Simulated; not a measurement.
Born–Oppenheimer molecular dynamics of C$_{2}$H$_{7}$O (10 atoms, charge 0, multiplicity 2). It starts from a rough guess of a transition structure, not a stationary point.

The calculation used an electronic-structure code, UKS BHLYP/6-31G*.

```
ensemble                      : NVE (velocity Verlet)
time step                     : 0.5 fs
steps asked                   : 150
starting velocities drawn for : 600 K
seed                          : 493409
```

Frames 0.5 fs apart, positions in Å, forces in eV/Å.

Velocities at 55.0 fs (Å/ps):

```
H -55.16 62.57 -1.57
C 1.78 -3.77 -9.27
C 0.73 -2.49 3.32
O 3.20 -1.22 5.06
H -40.34 38.99 -0.97
H 1.26 27.10 4.35
H -10.83 12.27 -11.48
H -1.36 6.34 -7.15
H 7.48 -45.81 6.77
H 18.40 -7.45 0.66
```

```xyz
10
Properties=species:S:1:pos:R:3:forces:R:3 time_fs=55.0 energy_less_start_eV=-0.211 T=808
H -3.679 3.375 -0.694 -0.08 2.89 -0.36
C 0.512 -0.076 -0.534 -0.61 -0.78 -1.55
C 0.493 -0.137 0.910 2.08 0.87 2.03
O 0.042 -1.187 -1.209 -0.32 0.77 -0.81
H -3.703 4.207 -0.799 0.08 -2.89 0.36
H 0.035 0.786 -0.994 0.41 -0.04 -0.03
H -0.515 -0.180 1.234 -1.12 -0.28 0.66
H 0.936 0.798 1.396 -0.51 -1.34 -0.82
H 1.051 -1.013 1.310 -0.45 0.60 -0.23
H 0.268 -2.062 -0.910 0.53 0.19 0.74
10
Properties=species:S:1:pos:R:3:forces:R:3 time_fs=55.5 energy_less_start_eV=-0.257 T=851
H -3.707 3.409 -0.695 -0.05 2.51 -0.32
C 0.513 -0.078 -0.539 -0.63 -0.45 -1.28
C 0.494 -0.138 0.912 2.09 0.50 1.93
O 0.043 -1.188 -1.206 -0.35 0.49 -0.85
H -3.723 4.223 -0.799 0.05 -2.51 0.32
H 0.036 0.799 -0.992 0.51 -0.34 0.04
H -0.522 -0.174 1.229 -0.93 -0.30 0.63
H 0.935 0.799 1.392 -0.46 -1.38 -0.76
H 1.055 -1.035 1.313 -0.71 1.05 -0.37
H 0.278 -2.066 -0.909 0.47 0.42 0.67
10
Properties=species:S:1:pos:R:3:forces:R:3 time_fs=56.0 energy_less_start_eV=-0.319 T=908
H -3.734 3.450 -0.697 -0.02 1.76 -0.23
C 0.513 -0.080 -0.544 -0.61 -0.15 -0.98
C 0.495 -0.139 0.914 1.90 0.14 1.75
O 0.045 -1.188 -1.204 -0.37 0.21 -0.89
H -3.743 4.234 -0.798 0.02 -1.76 0.23
H 0.039 0.812 -0.989 0.58 -0.61 0.09
H -0.531 -0.169 1.225 -0.64 -0.32 0.56
H 0.933 0.797 1.385 -0.38 -1.32 -0.66
H 1.056 -1.055 1.315 -0.89 1.41 -0.47
H 0.289 -2.068 -0.906 0.41 0.64 0.59
10
Properties=species:S:1:pos:R:3:forces:R:3 time_fs=56.5 energy_less_start_eV=-0.363 T=949
H -3.762 3.495 -0.700 0.00 0.56 -0.07
C 0.514 -0.082 -0.549 -0.58 0.11 -0.64
C 0.496 -0.140 0.917 1.54 -0.21 1.50
O 0.046 -1.188 -1.202 -0.39 -0.06 -0.94
H -3.763 4.239 -0.797 0.00 -0.56 0.07
H 0.043 0.823 -0.987 0.62 -0.82 0.11
H -0.542 -0.165 1.223 -0.28 -0.33 0.47
H 0.929 0.793 1.378 -0.26 -1.16 -0.51
H 1.056 -1.071 1.316 -1.00 1.65 -0.51
H 0.301 -2.069 -0.902 0.35 0.82 0.52
10
Properties=species:S:1:pos:R:3:forces:R:3 time_fs=57.0 energy_less_start_eV=-0.355 T=940
H -3.790 3.541 -0.703 -0.01 -1.11 0.15
C 0.514 -0.084 -0.555 -0.51 0.34 -0.26
C 0.498 -0.141 0.920 1.06 -0.57 1.16
O 0.048 -1.189 -1.200 -0.42 -0.29 -0.99
H -3.783 4.244 -0.795 0.01 1.11 -0.15
H 0.048 0.833 -0.984 0.63 -0.97 0.10
H -0.553 -0.161 1.222 0.09 -0.34 0.38
H 0.926 0.785 1.368 -0.10 -0.91 -0.31
H 1.052 -1.084 1.316 -1.04 1.80 -0.52
H 0.314 -2.068 -0.897 0.29 0.95 0.45
10
Properties=species:S:1:pos:R:3:forces:R:3 time_fs=57.5 energy_less_start_eV=-0.288 T=878
H -3.818 3.585 -0.705 -0.07 -2.98 0.40
C 0.515 -0.086 -0.560 -0.42 0.51 0.13
C 0.499 -0.142 0.923 0.51 -0.93 0.76
O 0.049 -1.189 -1.198 -0.45 -0.47 -1.05
H -3.803 4.251 -0.794 0.07 2.98 -0.40
H 0.054 0.840 -0.981 0.60 -1.05 0.06
H -0.564 -0.159 1.222 0.44 -0.34 0.29
H 0.921 0.775 1.359 0.10 -0.57 -0.08
H 1.047 -1.092 1.315 -1.03 1.85 -0.49
H 0.327 -2.065 -0.890 0.23 1.00 0.39
10
Properties=species:S:1:pos:R:3:forces:R:3 time_fs=58.0 energy_less_start_eV=-0.216 T=814
H -3.846 3.621 -0.706 -0.16 -4.34 0.59
C 0.515 -0.088 -0.566 -0.31 0.63 0.53
C 0.501 -0.143 0.926 -0.07 -1.27 0.29
O 0.050 -1.190 -1.196 -0.49 -0.59 -1.12
H -3.822 4.265 -0.794 0.16 4.34 -0.59
H 0.063 0.844 -0.978 0.55 -1.06 -0.01
H -0.574 -0.157 1.223 0.75 -0.33 0.21
H 0.917 0.764 1.348 0.32 -0.16 0.18
H 1.039 -1.095 1.312 -0.95 1.80 -0.43
H 0.341 -2.059 -0.883 0.20 0.98 0.35
10
Properties=species:S:1:pos:R:3:forces:R:3 time_fs=58.5 energy_less_start_eV=-0.222 T=820
H -3.874 3.647 -0.706 -0.22 -4.39 0.61
C 0.515 -0.090 -0.571 -0.17 0.70 0.93
C 0.503 -0.145 0.930 -0.67 -1.55 -0.22
O 0.051 -1.191 -1.194 -0.54 -0.65 -1.20
H -3.842 4.290 -0.796 0.22 4.39 -0.61
H 0.072 0.846 -0.975 0.47 -1.01 -0.09
H -0.582 -0.156 1.224 1.00 -0.32 0.14
H 0.914 0.752 1.339 0.55 0.29 0.44
H 1.029 -1.095 1.308 -0.82 1.65 -0.32
H 0.355 -2.051 -0.874 0.18 0.89 0.32
10
Properties=species:S:1:pos:R:3:forces:R:3 time_fs=59.0 energy_less_start_eV=-0.308 T=897
H -3.903 3.663 -0.705 -0.20 -3.10 0.44
C 0.515 -0.091 -0.576 -0.02 0.72 1.32
C 0.505 -0.147 0.933 -1.23 -1.71 -0.74
O 0.052 -1.191 -1.193 -0.59 -0.67 -1.28
H -3.861 4.325 -0.798 0.20 3.10 -0.44
H 0.083 0.845 -0.972 0.36 -0.88 -0.20
H -0.588 -0.155 1.225 1.17 -0.30 0.09
H 0.913 0.741 1.330 0.77 0.73 0.68
H 1.017 -1.090 1.304 -0.62 1.38 -0.19
H 0.370 -2.041 -0.865 0.17 0.74 0.31
10
Properties=species:S:1:pos:R:3:forces:R:3 time_fs=59.5 energy_less_start_eV=-0.391 T=974
H -3.933 3.671 -0.702 -0.10 -1.25 0.18
C 0.515 -0.093 -0.581 0.14 0.68 1.70
C 0.507 -0.149 0.936 -1.74 -1.68 -1.25
O 0.053 -1.192 -1.192 -0.65 -0.64 -1.36
H -3.879 4.368 -0.802 0.10 1.24 -0.18
H 0.094 0.843 -0.970 0.23 -0.69 -0.32
H -0.590 -0.156 1.227 1.27 -0.28 0.06
H 0.913 0.732 1.323 0.94 1.09 0.88
H 1.003 -1.082 1.299 -0.37 0.99 -0.01
H 0.386 -2.029 -0.856 0.17 0.54 0.31
10
Properties=species:S:1:pos:R:3:forces:R:3 time_fs=60.0 energy_less_start_eV=-0.409 T=992
H -3.963 3.676 -0.700 0.04 0.45 -0.07
C 0.516 -0.094 -0.586 0.31 0.58 2.05
C 0.508 -0.152 0.939 -2.15 -1.39 -1.71
O 0.054 -1.193 -1.191 -0.70 -0.60 -1.43
H -3.897 4.413 -0.806 -0.04 -0.45 0.07
H 0.106 0.839 -0.968 0.09 -0.45 -0.46
H -0.590 -0.157 1.229 1.28 -0.24 0.04
H 0.915 0.726 1.318 1.04 1.30 1.00
H 0.988 -1.072 1.294 -0.05 0.48 0.20
H 0.402 -2.016 -0.845 0.18 0.32 0.31
10
Properties=species:S:1:pos:R:3:forces:R:3 time_fs=60.5 energy_less_start_eV=-0.363 T=951
H -3.992 3.683 -0.697 0.17 1.67 -0.25
C 0.516 -0.095 -0.590 0.47 0.45 2.38
C 0.509 -0.155 0.942 -2.43 -0.82 -2.10
O 0.055 -1.194 -1.190 -0.73 -0.57 -1.48
H -3.915 4.458 -0.810 -0.17 -1.67 0.25
H 0.118 0.833 -0.968 -0.06 -0.17 -0.59
H -0.587 -0.158 1.231 1.21 -0.20 0.04
H 0.920 0.722 1.316 1.05 1.33 1.02
H 0.974 -1.060 1.290 0.30 -0.13 0.43
H 0.418 -2.002 -0.834 0.19 0.11 0.30
```

Of the whole run (75 fs, mean temperature of the second half 883 K): The conserved energy stayed within 0.67 meV per atom of its start (net change -0.27 meV per atom), so the integration is sound. The system heated up, since it started high on the potential surface and ran downhill. A run of 0.075 ps of so small a system gives no equilibrium averages.

Run time: 7.6 min on 1 thread of Arm Neoverse V1, with other jobs on the host, peak memory 0.14 GiB.
